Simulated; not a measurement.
SiAs, doublet in cc-pVDZ: errors against RCCSDT(Q)

Geometry: that of the SiAs, quartet, kept fixed.

```xyz
2

Si    0.0000    0.0000    0.0000
As    0.0000    0.0000    2.4536
```

Basis cc-pVDZ. Correlated methods freeze the noble-gas cores and the filled d shells of p-block atoms, which leaves 9 electrons in 26 orbitals. R marks a restricted (for open shells ROHF) determinant. Active spaces: valence = (9e, 8o) chosen from the atoms' valence shells. No spin–orbit coupling is included, and no scalar relativity.

Full CI isn't at hand for all of this; RCCSDT(Q) serves as the reference, and is uncertain by about the last step of the cluster series.

For open shells CISD is restricted-active-space CI with the open shells as a complete middle space.

- UHF ⟨S²⟩: 1.559
- T1 diagnostic (RCCSD): 0.0470
- largest doubles amplitude (RCCSD): 0.191

**Question.** From what is known of these methods and the diagnostics, rank them by the size of their error in total energy against RCCSDT(Q) in cc-pVDZ, smallest first (an estimate: the text doesn't fix the numbers).
A. RCCSDT
B. RCCSD(T)
C. MRCISD (valence space)
D. RCCSD
E. CASSCF (valence space)

**Answer.** A (34 meV), B (83 meV), C (268 meV), D (428 meV), E (3562 meV).

All errors are against RCCSDT(Q) in cc-pVDZ. Within each family the higher level lies nearer, as is usual though not guaranteed.

Natural occupations of CASSCF (valence space) about the gap: 1.992 1.964 1.932 1.838 0.982 0.169 0.068 0.054; effectively unpaired electrons, Σ n²(2−n)², 1.23.

Run times: 90 timed runs behind this (inputs of 2 atoms) took 0.75 to 47 s of wall time each (median 4.4 s), on one thread of Arm Neoverse V1. Of these: CCSD(T)/cc-pVDZ (10 runs), 3.2 to 29 s each; CCSDT(Q)/cc-pVDZ (9 runs), 6 to 47 s each. Launch command: `dft run in.yaml --threads 1 --pin off --events-out ev --progress --plain --max-ram 2393MiB`. Each time covers all that its run computed. The hosts were shared with other jobs. The program was a development build.
